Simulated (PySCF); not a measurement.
Level of theory: B3LYP-D3(BJ)/def2-TZVP // B3LYP-D3(BJ)/def2-SVP in PySCF 2.14.0. Gas-phase values, no solvent. B3LYP has the VWN-RPA correlation part, as in Gaussian. Excitations are Tamm–Dancoff values on a coarser integration grid. The basis has no diffuse functions, so Rydberg states are missing or too high.

Reference species (SMILES): `c1ccccn1` (neutral, multiplicity 1).

| Item | Result |
|---|---|
| T1 excitation (TDA) | 4.11 eV |

Changed species: `CN(C)C` (free base N(CH3)3; the reference has free base pyridine).

Task: Predict the effect on the T1 excitation (TDA).

Result: the T1 excitation (TDA) goes up by 1.44 eV, to 5.55 eV.
